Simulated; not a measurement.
A geometry optimisation was started from the structure below. [C2H]+ (intended: bonds C1–C2, C2–H3), every atom displaced at random, sigma 0.10 A; pre-relaxed with frozen-core CCSD(T)/6-31G. The geometry shown is the pre-relaxed one.

```xyz
3

C      1.3188     0.0956     0.0457
C     -0.1103    -0.0080    -0.0038
H     -1.2085    -0.0876    -0.0419
```
Charge +1, spin multiplicity 1. Only the singlet was run; it is an excited state of [C2H]+, whose ground state is a triplet.

Describe the outcome of relaxing it with frozen-core full CI/6-31G, restricted as run.

After 3 energy evaluations the energy has fallen by 0.01 kcal/mol and the intended bonds are there. The end point (C∞v): saddle of order 2, 1152i, 1152i cm⁻¹. The lowest imaginary mode moves mainly H3. The symmetry of the start probably held the run here.
Displaced along the imaginary mode, the structure relaxes by a further 12.8 kcal/mol and now the bonds are those of the previous point (now against before: C–C 1.34 against 1.44 Å; sorted bond angles differing by up to 48°). The end point (Cs): minimum.

Final geometry:
```xyz
3

C      1.1663     0.1645    -0.0549
C     -0.1093    -0.1737     0.1938
H     -1.0605     0.1267    -0.2794
```

Full CI is exact only within this basis and frozen core, and gives the lowest state of the symmetry of its starting determinant. Bonds are judged by distance (1.2 times the sum of covalent radii, 1.32 for bridging hydrogen, 1.5 where pieces are held stiffly; atoms across a flat four-ring of two O, N, S or halogen bridges, and doubly bridged s-block atoms, are not joined).
